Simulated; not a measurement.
**fcc Pt**

Level of theory: PBE (PAW).

Settings: plane-wave cutoff 500 eV, 24×24×1 k mesh (along the axes of the cell as run), Fermi–Dirac smearing 0.1 eV, scalar-relativistic PAW data made under PBE.

Cell: relaxed at this level.

- surface energy of the (111) face: 1.50 J/m²
- work function of the (111) face: 5.70 eV

The slab of 6 atoms is relaxed and unreconstructed.

Spin–orbit coupling is not included.

The computed numbers hold no vibrational or temperature effects.

The program is a code for electronic structure.
